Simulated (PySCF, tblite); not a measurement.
**H9O4+, an ion with solvent molecules as drawn: NMR shifts, interaction energy, spin-spin couplings and core binding energies**

What NMR shifts, interaction energy, spin-spin couplings and core binding energies should one expect for `[OH3+]` with 3 × `O`?

Programs: tblite 0.8.0 and PySCF 2.14.0. All values are calculated, for the isolated system unless a continuum is named. Atoms count from 0, parts from 1.

## (1) Starting point

13 atoms, charge 1, multiplicity 1; geometry: parts in contact. Parts: 1 = atoms 0–3, `[OH3+]`, charge 1; 2 = atoms 4–6, `O`, charge 0; 3 = atoms 7–9, `O`, charge 0; 4 = atoms 10–12, `O`, charge 0. In the given geometry H1 has moved to O4 of another part (1.12 Å), so values for the parts refer to these atom groups.

## (2) Bringing the parts together with GFN2-xTB

The job: settings as JSON, then the geometry in Å.

```
{"job": {"kind": "dock", "xc": "GFN2-xTB", "basis": "xTB"}, "charge": 1, "multiplicity": 1, "parts": [{"atoms": "0-3", "charge": 1, "multiplicity": 1}, {"atoms": "4-6", "charge": 0, "multiplicity": 1}, {"atoms": "7-9", "charge": 0, "multiplicity": 1}, {"atoms": "10-12", "charge": 0, "multiplicity": 1}]}
O      0.250851    -0.087604    -0.317990
H     -0.237500     1.169820    -0.567499
H     -0.506041    -0.550063     0.036369
H      0.922879    -0.049168     0.358122
O     -0.624970     2.181234    -0.859758
H     -0.758772     2.120895    -1.865045
H     -1.512825     2.230300    -0.430825
O     -1.746663     1.371351    -2.982376
H     -1.956677     0.436001    -3.043646
H     -1.981163     1.742424    -3.836019
O     -2.043092     0.688949     1.237425
H     -2.725726     0.083520     1.557717
H     -2.184004     1.497816     1.734615
```

With the program's defaults for keys left out, this is: GFN2-xTB search for minima from random contacts, gas phase.

On the command line:

```
$ OMP_NUM_THREADS=1 python cluster_run.py task.json out
```

One launch serves the whole session: the jobs run in the order shown.

Log:

```text
step      E/eV     max force
  0    -555.11587    0.620
  1    -555.13548    0.434
  2    -555.14450    0.317
  3    -555.15829    0.390
  4    -555.16724    0.374
  5    -555.18010    0.404
  6    -555.19333    0.484
  7    -555.20759    0.536
  8    -555.22343    0.548
  9    -555.23995    0.528
 10    -555.25469    0.426
 11    -555.26354    0.209
 12    -555.26774    0.241
 13    -555.27472    0.357
 14    -555.28253    0.495
 15    -555.29348    0.424
 16    -555.30795    0.328
 17    -555.32096    0.376
 18    -555.33314    0.478
 19    -555.34744    0.435
 20    -555.35647    0.203
 21    -555.36171    0.188
 22    -555.36684    0.285
 23    -555.37238    0.478
 24    -555.38220    0.365
 25    -555.39117    0.281
 26    -555.39955    0.361
 27    -555.40513    0.337
 28    -555.41286    0.265
 29    -555.42753    0.296
 30    -555.43132    0.261
 31    -555.43757    0.139
 32    -555.44043    0.127
 33    -555.44368    0.152
 34    -555.44613    0.165
 35    -555.44833    0.231
 36    -555.45109    0.226
 37    -555.45603    0.193
 38    -555.46031    0.213
 39    -555.46828    0.307
 40    -555.47923    0.414
 41    -555.48889    0.431
 42    -555.48768    0.663
 43    -555.49920    0.388
 44    -555.50272    0.278
 45    -555.50698    0.211
 46    -555.51152    0.263
 47    -555.51773    0.200
 48    -555.52196    0.192
 49    -555.52749    0.204
 50    -555.53370    0.210
 51    -555.54097    0.291
 52    -555.54438    0.203
 53    -555.54864    0.143
 54    -555.55147    0.129
 55    -555.55584    0.143
 56    -555.55952    0.138
 57    -555.56151    0.137
 58    -555.56246    0.092
 59    -555.56324    0.075
 60    -555.56502    0.084
 61    -555.56676    0.087
 62    -555.56810    0.122
 63    -555.56907    0.099
 64    -555.57021    0.105
 65    -555.57147    0.113
 66    -555.57251    0.103
 67    -555.57357    0.098
 68    -555.57473    0.123
 69    -555.57679    0.126
 70    -555.57944    0.139
 71    -555.58181    0.116
 72    -555.58265    0.082
 73    -555.58345    0.079
 74    -555.58390    0.069
 75    -555.58441    0.068
 76    -555.58503    0.054
 77    -555.58588    0.083
 78    -555.58675    0.096
 79    -555.58744    0.106
 80    -555.58795    0.100
 81    -555.58845    0.057
 82    -555.58904    0.074
 83    -555.58951    0.058
 84    -555.58986    0.051
 85    -555.59028    0.052
 86    -555.59061    0.048
 87    -555.59092    0.041
 88    -555.59132    0.061
 89    -555.59203    0.078
 90    -555.59319    0.097
 91    -555.59473    0.094
 92    -555.59614    0.100
 93    -555.59692    0.064
 94    -555.59718    0.100
 95    -555.59739    0.045
 96    -555.59753    0.045
 97    -555.59783    0.038
 98    -555.59807    0.046
 99    -555.59854    0.060
100    -555.59888    0.047
101    -555.59907    0.035
102    -555.59919    0.032
103    -555.59931    0.040
104    -555.59950    0.039
105    -555.59968    0.028
106    -555.59982    0.031
107    -555.59994    0.051
108    -555.60008    0.041
109    -555.60027    0.036
110    -555.60036    0.030
111    -555.60043    0.022
112    -555.60046    0.012

distinct minima (kcal/mol above the one taken): 0.00 0.40 4.10
by PBE0-D3(BJ)/def2-SVP single points: 0.00 0.48 3.45
binding energy -74.118 kcal/mol
```

Along the way:

| step | energy from step 0 (eV) | largest force (eV/Å) |
| --- | --- | --- |
| 0 | 0.0000 | 0.6205 |
| 4 | -0.0514 | 0.3735 |
| 8 | -0.1076 | 0.5485 |
| 12 | -0.1519 | 0.2412 |
| 16 | -0.1921 | 0.3273 |
| 20 | -0.2406 | 0.2026 |
| 24 | -0.2663 | 0.3658 |
| 28 | -0.2970 | 0.2647 |
| 32 | -0.3246 | 0.1278 |
| 36 | -0.3352 | 0.2258 |
| 40 | -0.3634 | 0.4136 |
| 44 | -0.3868 | 0.2784 |
| 48 | -0.4061 | 0.1918 |
| 52 | -0.4285 | 0.2026 |
| 56 | -0.4437 | 0.1381 |
| 60 | -0.4492 | 0.0834 |
| 64 | -0.4543 | 0.1048 |
| 68 | -0.4589 | 0.1232 |
| 72 | -0.4668 | 0.0827 |
| 76 | -0.4692 | 0.0540 |
| 80 | -0.4721 | 0.1006 |
| 84 | -0.4740 | 0.0505 |
| 88 | -0.4755 | 0.0609 |
| 92 | -0.4803 | 0.1006 |
| 96 | -0.4817 | 0.0444 |
| 100 | -0.4830 | 0.0469 |
| 104 | -0.4836 | 0.0392 |
| 108 | -0.4842 | 0.0406 |
| 112 | -0.4846 | 0.0123 |

Distances of close pairs at the start and the end, largest changes first:

| bond | before (Å) | after (Å) | change (Å) |
| --- | --- | --- | --- |
| H1–O4 | 1.122 | 1.019 | -0.103 |
| O4–H6 | 0.987 | 1.019 | +0.032 |
| O0–H3 | 0.954 | 0.962 | +0.008 |
| O0–H2 | 0.955 | 0.962 | +0.006 |
| O10–H11 | 0.967 | 0.962 | -0.006 |
| O4–H5 | 1.016 | 1.019 | +0.003 |
| O10–H12 | 0.960 | 0.962 | +0.002 |
| O7–H9 | 0.960 | 0.961 | +0.002 |

The start already departs from the parts as drawn, at O0–H1.


Contacts between the parts in the structure taken on (a selection, picked against the atoms' radii; other short pairs can be missing):

| atoms | distance (Å) | kind (by distance and angle) | angle (°) |
| --- | --- | --- | --- |
| H1···O4 | 1.02 | bonding distance | – |
| H6···O10 | 1.54 | hydrogen bond | 176 |
| H5···O7 | 1.54 | hydrogen bond | 176 |

Minima and a leading contact of each: 0.00 kcal/mol, H1···O4 1.02 Å (bond); 0.40 kcal/mol, H1···O4 1.01 Å (bond); 4.10 kcal/mol, H2···O7 1.29 Å (hydrogen bond).

## (3) Geometry optimisation at PBE0-D3(BJ)/def2-SVPD

The job: settings as JSON, then the geometry in Å.

```
{"job": {"xc": "PBE0", "basis": "def2-SVPD", "d3": "d3bj", "grid": 2, "kind": "geom", "shake": 0.01}, "charge": 1, "multiplicity": 1, "parts": [{"atoms": "0-3", "charge": 1, "multiplicity": 1}, {"atoms": "4-6", "charge": 0, "multiplicity": 1}, {"atoms": "7-9", "charge": 0, "multiplicity": 1}, {"atoms": "10-12", "charge": 0, "multiplicity": 1}]}
O      0.839781    -0.291877    -0.293420
H     -0.164404     0.908881    -0.472282
H      0.785277    -0.829378     0.474784
H      1.772107    -0.154057    -0.560224
O     -0.831027     1.659944    -0.633634
H     -1.232895     1.556165    -1.555267
H     -1.568962     1.566479     0.060131
O     -1.890693     1.327315    -2.923144
H     -1.620577     0.629962    -3.495111
H     -2.171962     2.070471    -3.447624
O     -2.704456     1.323502     1.101301
H     -3.613075     1.272538     0.836426
H     -2.692607     1.778156     1.936558
```

Log:

```text
step   0  E = -305.58710012  max force = 0.029239
step   1  E = -305.59088429  max force = 0.004652
step   2  E = -305.59111897  max force = 0.001886
step   3  E = -305.59123689  max force = 0.002592
step   4  E = -305.59138812  max force = 0.002834
step   5  E = -305.59165055  max force = 0.003588
step   6  E = -305.59181457  max force = 0.002280
step   7  E = -305.59187769  max force = 0.001082
step   8  E = -305.59191581  max force = 0.001066
step   9  E = -305.59194568  max force = 0.001096
step  10  E = -305.59201789  max force = 0.000941
step  11  E = -305.59206539  max force = 0.000991
step  12  E = -305.59209884  max force = 0.000832
step  13  E = -305.59210944  max force = 0.000545
step  14  E = -305.59211902  max force = 0.000475
step  15  E = -305.59212680  max force = 0.000290
optimisation converged
```

It took 2.1 min on 1 thread of Arm Neoverse V2, shared host; peak memory 0.76 GiB.

Relaxation path:

| step | energy from step 0 (eV) | largest force component (eV/Å) |
| --- | --- | --- |
| 0 | 0.0000 | 1.5035 |
| 1 | -0.1030 | 0.2392 |
| 2 | -0.1094 | 0.0970 |
| 3 | -0.1126 | 0.1333 |
| 4 | -0.1167 | 0.1457 |
| 5 | -0.1238 | 0.1845 |
| 6 | -0.1283 | 0.1172 |
| 7 | -0.1300 | 0.0556 |
| 8 | -0.1310 | 0.0548 |
| 9 | -0.1319 | 0.0564 |
| 10 | -0.1338 | 0.0484 |
| 11 | -0.1351 | 0.0510 |
| 12 | -0.1360 | 0.0428 |
| 13 | -0.1363 | 0.0280 |
| 14 | -0.1366 | 0.0244 |
| 15 | -0.1368 | 0.0149 |

Distances of close pairs at the start and the end, largest changes first:

| bond | before (Å) | after (Å) | change (Å) |
| --- | --- | --- | --- |
| O0–H2 | 0.939 | 0.962 | +0.023 |
| O7–H8 | 0.941 | 0.962 | +0.021 |
| O0–H3 | 0.979 | 0.963 | -0.017 |
| O10–H11 | 0.948 | 0.962 | +0.015 |
| O10–H12 | 0.951 | 0.963 | +0.012 |
| O7–H9 | 0.952 | 0.963 | +0.011 |
| O4–H6 | 1.017 | 1.014 | -0.003 |
| H1–O4 | 1.017 | 1.014 | -0.003 |

The final coordinates are the input of the step that follows.

| at the end point | value |
| --- | --- |
| point group (found at 0.08 Å tolerance) | C3 |
| rotational constants (GHz, main isotopes) | 2.746, 2.728, 1.417 |

Contacts at the end point (a selection, picked against the atoms' radii; other short pairs can be missing):

| atoms | distance (Å) | kind (by distance and angle) | angle (°) |
| --- | --- | --- | --- |
| H1···O4 | 1.01 | bonding distance | – |
| H6···O10 | 1.52 | hydrogen bond | 176 |
| H5···O7 | 1.52 | hydrogen bond | 176 |

Against the parts relaxed at this level the binding energy is -84.39 kcal/mol, without counterpoise. 

## (4) Nuclear shieldings: PBE0/pcSseg-2

The job: settings as JSON, then the geometry in Å.

```
{"job": {"kind": "nmr", "xc": "PBE0", "basis": "pcSseg-2"}, "charge": 1, "multiplicity": 1, "parts": [{"atoms": "0-3", "charge": 1, "multiplicity": 1}, {"atoms": "4-6", "charge": 0, "multiplicity": 1}, {"atoms": "7-9", "charge": 0, "multiplicity": 1}, {"atoms": "10-12", "charge": 0, "multiplicity": 1}]}
O      0.951087    -0.191818    -0.111053
H     -0.242750     0.679631    -0.440255
H      0.991661    -1.150766    -0.041578
H      1.831511     0.154270     0.067296
O     -1.000133     1.319955    -0.653455
H     -1.309749     1.316461    -1.618384
H     -1.738148     1.366511     0.040461
O     -1.729463     1.402980    -3.078956
H     -2.154883     0.729381    -3.618817
H     -1.594233     2.180388    -3.630456
O     -2.811125     1.531046     1.099276
H     -3.499619     0.908453     1.353092
H     -2.911668     2.319190     1.642869
```

Level: GIAO PBE0/pcSseg-2 NMR shielding, non-relativistic, gas phase.

Log:

```text
coarse grid: 9928 points
cycle   1  E = -305.7805201848  dE =  3.229e-01  |g| = 1.041e+00  |ddm| = 1.910e+00
cycle   2  E = -305.6390064341  dE =  1.415e-01  |g| = 1.366e+00  |ddm| = 9.330e-01
cycle   3  E = -305.9531942435  dE = -3.142e-01  |g| = 8.338e-02  |ddm| = 5.892e-01
cycle   4  E = -305.9539619344  dE = -7.677e-04  |g| = 4.983e-02  |ddm| = 4.786e-02
cycle   5  E = -305.9543567834  dE = -3.948e-04  |g| = 3.797e-03  |ddm| = 1.976e-02
cycle   6  E = -305.9543587588  dE = -1.975e-06  |g| = 4.449e-04  |ddm| = 1.822e-03
final grid: 93184 points
cycle   7  E = -305.9315230938  dE = -1.392e-04  |g| = 2.740e-03  |ddm| = 1.898e-02
cycle   8  E = -305.9315233319  dE = -2.381e-07  |g| = 2.002e-03  |ddm| = 1.748e-03
cycle   9  E = -305.9315238695  dE = -5.376e-07  |g| = 7.160e-04  |ddm| = 1.050e-03
cycle  10  E = -305.9315239509  dE = -8.148e-08  |g| = 6.634e-05  |ddm| = 2.915e-04
cycle  11  E = -305.9315239514  dE = -4.968e-10  |g| = 3.896e-05  |ddm| = 4.297e-05
cycle  12  E = -305.9315239517  dE = -2.431e-10  |g| = 5.523e-06  |ddm| = 1.607e-05
converged SCF energy = -305.9315239517

GIAO shielding tensors (ppm)
atom      isotropic    diamagn.    paramagn.     s11        s22        s33       span
  0 O      310.426     388.598     -78.172    280.282    323.838    327.157     46.875
  1 H       17.739      24.514      -6.774      2.501      5.139     45.578     43.077
  2 H       28.445      30.478      -2.033     20.641     22.518     42.177     21.536
  3 H       28.359      29.774      -1.415     20.533     22.423     42.122     21.589
  4 O      269.193     391.188    -121.995    229.407    288.840    289.332     59.926
  5 H       17.885      22.806      -4.920      2.753      5.391     45.512     42.759
  6 H       17.774      23.105      -5.331      2.565      5.184     45.573     43.007
  7 O      310.708     386.743     -76.035    280.578    324.322    327.222     46.643
  8 H       28.467      27.852       0.615     20.659     22.550     42.192     21.533
  9 H       28.377      26.699       1.678     20.547     22.431     42.154     21.607
 10 O      310.511     387.109     -76.598    280.380    324.059    327.093     46.713
 11 H       28.453      28.341       0.113     20.647     22.537     42.176     21.530
 12 H       28.362      27.426       0.936     20.533     22.417     42.137     21.604

== part 1 alone, relaxed ==
coarse grid: 2952 points
cycle   1  E = -76.6452917207  dE =  3.647e-01  |g| = 3.393e-01  |ddm| = 1.062e+00
cycle   2  E = -76.6472160141  dE = -1.924e-03  |g| = 3.288e-01  |ddm| = 2.385e-01
cycle   3  E = -76.6637831331  dE = -1.657e-02  |g| = 5.466e-02  |ddm| = 1.256e-01
cycle   4  E = -76.6642537160  dE = -4.706e-04  |g| = 5.255e-03  |ddm| = 1.794e-02
cycle   5  E = -76.6642570749  dE = -3.359e-06  |g| = 2.519e-04  |ddm| = 2.256e-03
final grid: 27328 points
cycle   6  E = -76.6578718952  dE = -3.960e-05  |g| = 1.268e-03  |ddm| = 9.634e-03
cycle   7  E = -76.6578719873  dE = -9.211e-08  |g| = 7.754e-04  |ddm| = 7.321e-04
cycle   8  E = -76.6578720559  dE = -6.862e-08  |g| = 3.715e-04  |ddm| = 3.307e-04
cycle   9  E = -76.6578720773  dE = -2.145e-08  |g| = 3.292e-05  |ddm| = 1.204e-04
cycle  10  E = -76.6578720775  dE = -1.629e-10  |g| = 2.300e-06  |ddm| = 2.052e-05
converged SCF energy = -76.6578720775

GIAO shielding tensors (ppm)
atom      isotropic    diamagn.    paramagn.     s11        s22        s33       span
  0 O      304.785     381.118     -76.333    272.632    320.860    320.863     48.231
  1 H       23.873      24.692      -0.819     16.596     17.172     37.850     21.254
  2 H       23.873      24.692      -0.819     16.596     17.173     37.850     21.254
  3 H       23.873      24.692      -0.819     16.596     17.172     37.850     21.254

== part 2 alone, relaxed ==
coarse grid: 2328 points
cycle   1  E = -76.3078660106  dE = -7.375e-03  |g| = 6.603e-01  |ddm| = 9.313e-01
cycle   2  E = -76.2134641604  dE =  9.440e-02  |g| = 9.832e-01  |ddm| = 6.970e-01
cycle   3  E = -76.3855171308  dE = -1.721e-01  |g| = 2.979e-02  |ddm| = 4.268e-01
cycle   4  E = -76.3856679781  dE = -1.508e-04  |g| = 5.152e-03  |ddm| = 1.154e-02
cycle   5  E = -76.3856712994  dE = -3.321e-06  |g| = 6.270e-04  |ddm| = 2.276e-03
final grid: 21952 points
cycle   6  E = -76.3813657667  dE = -2.467e-05  |g| = 2.607e-03  |ddm| = 7.324e-03
cycle   7  E = -76.3813649108  dE =  8.559e-07  |g| = 3.319e-03  |ddm| = 2.157e-03
cycle   8  E = -76.3813667089  dE = -1.798e-06  |g| = 2.613e-04  |ddm| = 1.332e-03
cycle   9  E = -76.3813667198  dE = -1.096e-08  |g| = 1.875e-05  |ddm| = 9.038e-05
cycle  10  E = -76.3813667199  dE = -5.136e-11  |g| = 2.798e-06  |ddm| = 8.592e-06
converged SCF energy = -76.3813667199

GIAO shielding tensors (ppm)
atom      isotropic    diamagn.    paramagn.     s11        s22        s33       span
  0 O      328.852     383.024     -54.172    303.725    322.037    360.795     57.070
  1 H       30.852      30.781       0.071     23.540     24.978     44.037     20.497
  2 H       30.852      30.781       0.071     23.540     24.978     44.037     20.497
```

Wall time 26 s (1 thread of Arm Neoverse V2, shared host); peak memory 1.1 GiB.

No reference compound was run at this level, so shieldings alone are listed. Each atom is listed at this fixed geometry, with no averaging over motion; a spectrum would average atoms that exchange fast.

| atoms | σ (ppm) |
| --- | --- |
| H1 | 17.74 |
| H6 | 17.77 |
| H5 | 17.89 |
| H3 | 28.36 |
| H12 | 28.36 |
| H9 | 28.38 |
| H2 | 28.45 |
| H11 | 28.45 |
| H8 | 28.47 |
| O4 | 269.2 |
| O0 | 310.4 |
| O10 | 310.5 |
| O7 | 310.7 |

Charges from the same density, by scheme (e):

| atoms | Mulliken | IAO | Hirshfeld | ESP fit |
| --- | --- | --- | --- | --- |
| O0 | -0.44 | -0.67 | -0.20 | -1.03 |
| O4 | -0.25 | -0.57 | -0.13 | -0.77 |
| O7 | -0.44 | -0.67 | -0.20 | -1.04 |
| O10 | -0.44 | -0.67 | -0.20 | -1.03 |

(Part 1 of 4 ends here.)
